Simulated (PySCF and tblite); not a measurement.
The numbers below are computed, except where a source is named.
System: C4H8N2, numbered as in [CH3:1][N:2]=[C:3]1[CH2:4][NH:5][CH2:6]1.

For the pyramidal inversion at N5: electronic barrier 4.82 kcal/mol, zero-point change -1.01 kcal/mol, thermal and entropy terms at 200 K a further 0.07 kcal/mol (symmetry numbers apart). The minimum is C1, the saddle Cs. The path came from a restrained scan, a climbing-image band and a saddle search at GFN2-xTB; energies are CAM-B3LYP/pcSseg-1 + D3(BJ)//B3LYP-D3(BJ)/def2-SVP, thermal terms GFN2-xTB. Rates follow Eyring's equation with the number of equivalent paths and no tunnelling. Programs: tblite and PySCF.

(1) How many equivalent paths lead out of the minimum?

(2) Work out the rate at 200 K.

Results:

(1) 1: the symmetry number of the minimum is 1, that of the saddle displaced along its mode 1.

(2) ΔG‡ = 3.88 kcal/mol; k_B T/h = 4.2×10¹² s⁻¹; exp(−ΔG‡/RT) = 5.8×10⁻⁵; times 1 gives k = 2.4×10⁸ s⁻¹.

The calculation behind this (14 atoms in its input) took 1.7 min of wall time on one thread of AMD EPYC 7B13, with a peak memory of 0.74 GiB. The host was shared, so the time is rough.
